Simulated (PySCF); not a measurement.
Input file for PySCF: R-BP86/6-31G* on Cl2, 2S+1 = 1, a spin state set in the input, which need not be the lowest, a point of a bond scan (R = 2.101 Å).

```python
from pyscf import gto, scf, dft, mp
from pyscf.data.elements import chemcore

mol = gto.M(
    atom='''
    Cl    0.00000000    0.00000000    0.00000000
    Cl    0.00000000    0.00000000    2.10114600
    ''',
    basis='6-31g*',
    cart=True,
    charge=0, spin=0, verbose=3, max_memory=1800)
mf = dft.RKS(mol, xc='b88,p86')
mf.conv_tol = 1e-8
mf.max_cycle = 100
mf.kernel()
if not mf.converged:
    mf = mf.newton().run(mf.mo_coeff, mf.mo_occ)
```

It printed:

```
converged SCF energy = -920.408783521332
```

Self-consistency was reached.

Cost: very roughly 0.7 core-seconds.
